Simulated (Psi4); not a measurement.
# HF/def2-TZVP run of SiHF (SMILES F[SiH])

What is the vertical ionisation energy of SiHF at HF/def2-TZVP? 

The calculation is run with Psi4 1.11.

**1. The system as given**

The species is SiHF (3 atoms), meant as a singlet with charge 0. SMILES: `F[SiH]`. Geometry: relaxed at PBE0-D4/def2-TZVP.

Bond lengths: F1–Si2 1.612 Å, Si2–H3 1.541 Å. Angles: F1–Si2–H3 96.3°.

**2. The energy at HF/def2-TZVP**

Input file job.dat:

```
memory 1600 MB

molecule m {
  0 1
  F     -1.090200     0.024400    -0.602300
  Si     0.186800     0.629400     0.173800
  H      0.892400    -0.718600     0.415300
  units angstrom
  symmetry c1
}

set {
  basis def2-TZVP
  puream true
  scf_type pk
}

result, w = energy('hf', return_wfn=True)
```

Launch:

```
$ psi4 -i job.dat -o job.out -n 1
```

job.out:

```text
Psi4 1.11 release

   => Loading Basis Set <=

    Name: DEF2-TZVP
    Role: ORBITAL
    Keyword: BASIS

         ---------------------------------------------------------
                                   SCF
                              RHF Reference
                        1 Threads,   1525 MiB Core
         ---------------------------------------------------------

  ==> Geometry <==

    Molecular point group: c1
    Full point group: Cs

    Geometry (in Angstrom), charge = 0, multiplicity = 1:

       Center              X                  Y                   Z               Mass
    ------------   -----------------  -----------------  -----------------  -----------------
         F           -0.917392321951    -0.338738130443    -0.000000000000    18.998403162730
         SI           0.575788968472     0.269122745029     0.000000000000    27.976926534650
         H            1.309933250498    -1.085251569246     0.000000000000     1.007825032230

  Running in c1 symmetry.

  Rotational constants: A =      7.46574  B =      0.55951  C =      0.52051 [cm^-1]
  Rotational constants: A = 223817.26875  B =  16773.80353  C =  15604.34832 [MHz]
  Nuclear repulsion =   48.194575348987868

  Charge       = 0
  Multiplicity = 1
  Electrons    = 24
  Nalpha       = 12
  Nbeta        = 12

  ==> Algorithm <==

  SCF Algorithm Type is PK.
  DIIS enabled.
  MOM disabled.
  Fractional occupation disabled.
  Guess Type is SAD.
  Energy threshold   = 1.00e-06
  Density threshold  = 1.00e-06
  Integral threshold = 1.00e-12

  ==> Primary Basis <==

  Basis Set: DEF2-TZVP
    Blend: DEF2-TZVP
    Number of shells: 28
    Number of basis functions: 74
    Number of Cartesian functions: 84
    Spherical Harmonics?: true
    Max angular momentum: 3

  ==> Integral Setup <==

  Using in-core PK algorithm.
   Calculation information:
      Number of atoms:                   3
      Number of AO shells:              28
      Number of primitives:             53
      Number of atomic orbitals:        84
      Number of basis functions:        74

      Integral cutoff                 1.00e-12
      Number of threads:                 1

  Performing in-core PK
  Using 7703400 doubles for integral storage.
  We computed 80406 shell quartets total.
  Whereas there are 82621 unique shell quartets.

  ==> DiskJK: Disk-Based J/K Matrices <==

    J tasked:                  Yes
    K tasked:                  Yes
    wK tasked:                  No
    Memory [MiB]:             1144
    Schwarz Cutoff:          1E-12

  Minimum eigenvalue in the overlap matrix is 5.7196189689E-03.
  Reciprocal condition number of the overlap matrix is 1.3192583543E-03.
    Using symmetric orthogonalization.

  ==> Pre-Iterations <==

  SCF Guess: Superposition of Atomic Densities via on-the-fly atomic UHF (no occupation information).

   -------------------------
    Irrep   Nso     Nmo
   -------------------------
     A         74      74
   -------------------------
    Total      74      74
   -------------------------

  ==> Iterations <==

                        Total Energy        Delta E     RMS |[F,P]|

   @RHF iter SAD:  -388.23217426842945   -3.88232e+02   0.00000e+00
   @RHF iter   1:  -388.97321409406493   -7.41040e-01   4.42153e-03 DIIS/ADIIS
   @RHF iter   2:  -388.99582045985693   -2.26064e-02   2.99237e-03 DIIS/ADIIS
   @RHF iter   3:  -389.00875599491297   -1.29355e-02   2.70342e-04 DIIS/ADIIS
   @RHF iter   4:  -389.00901261602979   -2.56621e-04   5.92097e-05 DIIS
   @RHF iter   5:  -389.00903487069638   -2.22547e-05   1.11506e-05 DIIS
   @RHF iter   6:  -389.00903573639977   -8.65703e-07   2.06403e-06 DIIS
   @RHF iter   7:  -389.00903576496069   -2.85609e-08   5.46794e-07 DIIS
  Energy and wave function converged.

  ==> Post-Iterations <==

    Orbital Energies [Eh]
    ---------------------

    Doubly Occupied:

       1A    -68.834129     2A    -26.290096     3A     -6.177037
       4A     -4.279478     5A     -4.279412     6A     -4.277611
       7A     -1.588064     8A     -0.759662     9A     -0.673940
      10A     -0.658196    11A     -0.565065    12A     -0.351222

    Virtual:

      13A      0.018732    14A      0.107014    15A      0.174098
      16A      0.258629    17A      0.304693    18A      0.308820
      19A      0.338664    20A      0.354501    21A      0.414170
      22A      0.426314    23A      0.445196    24A      0.571940
      25A      0.650182    26A      0.788392    27A      0.819950
      28A      0.837967    29A      1.134276    30A      1.137026
      31A      1.152651    32A      1.158231    33A      1.168775
      34A      1.173733    35A      1.185296    36A      1.201171
      37A      1.230746    38A      1.294184    39A      1.336492
      40A      1.420829    41A      1.454331    42A      1.454703
      43A      1.542035    44A      1.726870    45A      2.107033
      46A      2.117823    47A      2.356412    48A      2.414200
      49A      2.539456    50A      2.737167    51A      2.778200
      52A      2.894629    53A      3.024173    54A      3.711486
      55A      3.735750    56A      4.082110    57A      4.419958
      58A      6.530366    59A      6.617485    60A      6.763245
      61A      7.386411    62A      7.386949    63A      7.389018
      64A      7.394149    65A      7.427204    66A      7.440882
      67A      7.601949    68A      8.902763    69A      8.917588
      70A      9.148524    71A      9.165209    72A      9.277883
      73A     10.854257    74A     58.613067

    Final Occupation by Irrep:
              A
    DOCC [    12 ]
    NA   [    12 ]
    NB   [    12 ]

  @RHF Final Energy:  -389.00903576496069

   => Energetics <=

    Nuclear Repulsion Energy =             48.1945753489878683
    One-Electron Energy =                -636.9393628004593211
    Two-Electron Energy =                 199.7357516865107812
    Total Energy =                       -389.0090357649606858

Computation Completed

Properties will be evaluated at   0.000000,   0.000000,   0.000000 [a0]

Properties computed using the SCF density matrix

 Multipole Moments:

 ------------------------------------------------------------------------------------
     Multipole            Electronic (a.u.)      Nuclear  (a.u.)        Total (a.u.)
 ------------------------------------------------------------------------------------

 L = 1.  Multiply by 2.5417464519 to convert [e a0] to [Debye]
 Dipole X            :         -1.6645087            2.1060013            0.4414927
 Dipole Y            :          0.7663787           -0.6919729            0.0744058
 Dipole Z            :          0.0000000            0.0000000            0.0000000
 Magnitude           :                                                    0.4477186

 ------------------------------------------------------------------------------------

	total time  =          1 seconds =       0.02 minutes

    Psi4 run time: 0:00:00.98
```

It took 1.9 s on 1 thread of Intel Xeon at 2.60GHz (Ice Lake), shared host; peak memory 0.26 GiB.

**3. The doublet cation, same level**

Input file input.dat:

```
memory 1600 mb

molecule {
  1 2
  F     -1.090200     0.024400    -0.602300
  Si     0.186800     0.629400     0.173800
  H      0.892400    -0.718600     0.415300
  symmetry c1
}

set globals {
  basis def2-TZVP
  reference uhf
  puream true
  scf_type pk
  maxiter 100
}

energy('hf')
print_variables()
```

Launch:

```
$ psi4 input.dat output.dat -n 1
```

output.dat:

```text
Psi4 1.11 release

   => Loading Basis Set <=

    Name: DEF2-TZVP
    Role: ORBITAL
    Keyword: BASIS

         ---------------------------------------------------------
                                   SCF
                              UHF Reference
                        1 Threads,   1525 MiB Core
         ---------------------------------------------------------

  ==> Geometry <==

    Molecular point group: c1
    Full point group: Cs

    Geometry (in Angstrom), charge = 1, multiplicity = 2:

       Center              X                  Y                   Z               Mass
    ------------   -----------------  -----------------  -----------------  -----------------
         F           -0.917392321951    -0.338738130443    -0.000000000000    18.998403162730
         SI           0.575788968472     0.269122745029     0.000000000000    27.976926534650
         H            1.309933250498    -1.085251569246     0.000000000000     1.007825032230

  Running in c1 symmetry.

  Rotational constants: A =      7.46574  B =      0.55951  C =      0.52051 [cm^-1]
  Rotational constants: A = 223817.26875  B =  16773.80353  C =  15604.34832 [MHz]
  Nuclear repulsion =   48.194575348987868

  Charge       = 1
  Multiplicity = 2
  Electrons    = 23
  Nalpha       = 12
  Nbeta        = 11

  ==> Algorithm <==

  SCF Algorithm Type is PK.
  DIIS enabled.
  MOM disabled.
  Fractional occupation disabled.
  Guess Type is SAD.
  Energy threshold   = 1.00e-06
  Density threshold  = 1.00e-06
  Integral threshold = 1.00e-12

  ==> Primary Basis <==

  Basis Set: DEF2-TZVP
    Blend: DEF2-TZVP
    Number of shells: 28
    Number of basis functions: 74
    Number of Cartesian functions: 84
    Spherical Harmonics?: true
    Max angular momentum: 3

  ==> Integral Setup <==

  Using in-core PK algorithm.
   Calculation information:
      Number of atoms:                   3
      Number of AO shells:              28
      Number of primitives:             53
      Number of atomic orbitals:        84
      Number of basis functions:        74

      Integral cutoff                 1.00e-12
      Number of threads:                 1

  Performing in-core PK
  Using 7703400 doubles for integral storage.
  We computed 80406 shell quartets total.
  Whereas there are 82621 unique shell quartets.

  ==> DiskJK: Disk-Based J/K Matrices <==

    J tasked:                  Yes
    K tasked:                  Yes
    wK tasked:                  No
    Memory [MiB]:             1144
    Schwarz Cutoff:          1E-12

  Minimum eigenvalue in the overlap matrix is 5.7196189689E-03.
  Reciprocal condition number of the overlap matrix is 1.3192583543E-03.
    Using symmetric orthogonalization.

  ==> Pre-Iterations <==

  SCF Guess: Superposition of Atomic Densities via on-the-fly atomic UHF (no occupation information).

   -------------------------
    Irrep   Nso     Nmo
   -------------------------
     A         74      74
   -------------------------
    Total      74      74
   -------------------------

  ==> Iterations <==

                        Total Energy        Delta E     RMS |[F,P]|

   @UHF iter SAD:  -388.23217426842945   -3.88232e+02   0.00000e+00
   @UHF iter   1:  -388.61552813265041   -3.83354e-01   4.85749e-03 DIIS/ADIIS
   @UHF iter   2:  -388.66710170245364   -5.15736e-02   3.35065e-03 DIIS/ADIIS
   @UHF iter   3:  -388.68527627434537   -1.81746e-02   5.59068e-04 DIIS/ADIIS
   @UHF iter   4:  -388.68683406540799   -1.55779e-03   1.96476e-04 DIIS/ADIIS
   @UHF iter   5:  -388.68723731969374   -4.03254e-04   9.51213e-05 DIIS
   @UHF iter   6:  -388.68738005841152   -1.42739e-04   4.98076e-05 DIIS
   @UHF iter   7:  -388.68743904015599   -5.89817e-05   2.00820e-05 DIIS
   @UHF iter   8:  -388.68745033489989   -1.12947e-05   5.23698e-06 DIIS
   @UHF iter   9:  -388.68745088753110   -5.52631e-07   1.56329e-06 DIIS
   @UHF iter  10:  -388.68745091477302   -2.72419e-08   5.57110e-07 DIIS
  Energy and wave function converged.

  ==> Post-Iterations <==

   @Spin Contamination Metric:   2.640876403E-02
   @S^2 Expected:                7.500000000E-01
   @S^2 Observed:                7.764087640E-01
   @S   Expected:                5.000000000E-01
   @S   Observed:                5.000000000E-01

    Orbital Energies [Eh]
    ---------------------

    Alpha Occupied:

       1A    -69.194184     2A    -26.561272     3A     -6.532403
       4A     -4.639615     5A     -4.633748     6A     -4.630939
       7A     -1.850861     8A     -1.039381     9A     -0.942406
      10A     -0.913427    11A     -0.878410    12A     -0.724377

    Alpha Virtual:

      13A     -0.255615    14A     -0.151610    15A     -0.075655
      16A      0.026460    17A      0.038861    18A      0.049186
      19A      0.071806    20A      0.105350    21A      0.130429
      22A      0.153206    23A      0.193843    24A      0.300929
      25A      0.375253    26A      0.555861    27A      0.604662
      28A      0.615563    29A      0.826368    30A      0.835791
      31A      0.846652    32A      0.855885    33A      0.860164
      34A      0.871782    35A      0.878842    36A      0.896227
      37A      0.933865    38A      0.978375    39A      1.032434
      40A      1.104974    41A      1.144291    42A      1.151533
      43A      1.216958    44A      1.417984    45A      1.791703
      46A      1.797403    47A      2.106298    48A      2.131949
      49A      2.221346    50A      2.483962    51A      2.504038
      52A      2.630570    53A      2.718007    54A      3.459990
      55A      3.478224    56A      3.827882    57A      4.154339
      58A      6.189257    59A      6.266228    60A      6.435759
      61A      7.130043    62A      7.131227    63A      7.134805
      64A      7.139406    65A      7.168666    66A      7.178352
      67A      7.328256    68A      8.641677    69A      8.656420
      70A      8.888497    71A      8.901126    72A      9.007479
      73A     10.517826    74A     58.344206

    Beta Occupied:

       1A    -69.187745     2A    -26.557725     3A     -6.522199
       4A     -4.629515     5A     -4.628520     6A     -4.618604
       7A     -1.841011     8A     -1.010585     9A     -0.911977
      10A     -0.908703    11A     -0.812143

    Beta Virtual:

      12A     -0.295348    13A     -0.227182    14A     -0.119892
      15A     -0.042763    16A      0.034561    17A      0.072206
      18A      0.088414    19A      0.090461    20A      0.122661
      21A      0.163133    22A      0.165430    23A      0.212366
      24A      0.324408    25A      0.405715    26A      0.563865
      27A      0.605928    28A      0.620465    29A      0.848024
      30A      0.863241    31A      0.863847    32A      0.871305
      33A      0.875571    34A      0.889692    35A      0.892447
      36A      0.907770    37A      0.943409    38A      1.001204
      39A      1.045912    40A      1.130843    41A      1.160980
      42A      1.167897    43A      1.247177    44A      1.430927
      45A      1.827488    46A      1.828062    47A      2.109953
      48A      2.150842    49A      2.255643    50A      2.486647
      51A      2.516085    52A      2.642074    53A      2.741508
      54A      3.461258    55A      3.487915    56A      3.832130
      57A      4.158436    58A      6.193591    59A      6.281787
      60A      6.441119    61A      7.134077    62A      7.134749
      63A      7.135807    64A      7.140757    65A      7.170407
      66A      7.182283    67A      7.331979    68A      8.647356
      69A      8.662159    70A      8.891687    71A      8.908822
      72A      9.013664    73A     10.528135    74A     58.346216

    Final Occupation by Irrep:
              A
    DOCC [    11 ]
    SOCC [     1 ]
    NA   [    12 ]
    NB   [    11 ]

  @UHF Final Energy:  -388.68745091477302

   => Energetics <=

    Nuclear Repulsion Energy =             48.1945753489878683
    One-Electron Energy =                -629.5942924908679288
    Two-Electron Energy =                 192.7122662271069942
    Total Energy =                       -388.6874509147730805

  UHF NO Occupations:
  HONO-2 :   10  A 1.9995827
  HONO-1 :   11  A 1.9872142
  HONO-0 :   12  A 1.0000000
  LUNO+0 :   13  A 0.0127858
  LUNO+1 :   14  A 0.0004173
  LUNO+2 :   15  A 0.0000590
  LUNO+3 :   16  A 0.0000126

Computation Completed

Properties will be evaluated at   0.000000,   0.000000,   0.000000 [a0]

Properties computed using the SCF density matrix

 Multipole Moments:

 ------------------------------------------------------------------------------------
     Multipole            Electronic (a.u.)      Nuclear  (a.u.)        Total (a.u.)
 ------------------------------------------------------------------------------------

 L = 1.  Multiply by 2.5417464519 to convert [e a0] to [Debye]
 Dipole X            :         -0.3517652            2.1060013            1.7542361
 Dipole Y            :          1.3369540           -0.6919729            0.6449811
 Dipole Z            :          0.0000000            0.0000000            0.0000000
 Magnitude           :                                                    1.8690492

 ------------------------------------------------------------------------------------

	total time  =          1 seconds =       0.02 minutes

  Variable Map:
  ----------------------------------------------------------------------------
  "CURRENT ENERGY"           =>    -388.687450914773
  "CURRENT REFERENCE ENERGY" =>    -388.687450914773
  "DD SOLVATION ENERGY"      =>       0.000000000000
  "HF KINETIC ENERGY"        =>     388.423910927491
  "HF POTENTIAL ENERGY"      =>    -777.111361842264
  "HF TOTAL ENERGY"          =>    -388.687450914773
  "HF VIRIAL RATIO"          =>       2.000678485489
  "NUCLEAR REPULSION ENERGY" =>      48.194575348988
  "ONE-ELECTRON ENERGY"      =>    -629.594292490868
  "PCM POLARIZATION ENERGY"  =>       0.000000000000
  "PE ENERGY"                =>       0.000000000000
  "SCF ITERATION ENERGY"     =>    -388.687450914773
  "SCF ITERATIONS"           =>      10.000000000000
  "SCF TOTAL ENERGY"         =>    -388.687450914773
  "TWO-ELECTRON ENERGY"      =>     192.712266227107

  Array Variable Map:
  ----------------------------------------------------------------------------
  "CURRENT DIPOLE"           =>       1.754236137861 ... 0.000000000000 1 by 3
  "SCF DIPOLE"               =>       1.754236137861 ... 0.000000000000 1 by 3
  "SCF TOTAL ENERGIES"       =>    -388.232174268429 ... -388.687450914773 1 by 11

    Psi4 run time: 0:00:01.14
```

Run time: 2.1 s. Hardware: 1 thread of Intel Xeon at 2.60GHz (Ice Lake), shared host; peak memory 0.26 GiB.

**4. Results**

At HF/def2-TZVP:

```
                                          quantity          value
                        singlet SiHF: total energy  -389.00904 Eh
                       singlet SiHF: dipole moment         1.14 D
                         singlet SiHF: HOMO energy       -9.56 eV
                         singlet SiHF: LUMO energy        0.51 eV
                       singlet SiHF: HOMO–LUMO gap       10.07 eV
                      doublet cation: total energy  -388.68745 Eh
doublet cation: HOMO energy (highest over α and β)      -19.71 eV
 doublet cation: LUMO energy (lowest over α and β)       -8.04 eV
                              doublet cation: ⟨S²⟩          0.776
vertical ionisation energy (to the doublet cation)       8.751 eV
```

What this shows: The vertical ionisation energy comes to 8.75 eV (844 kJ/mol). −ε(HOMO) before ionisation, 9.56 eV, is 0.81 eV above this ionisation energy.
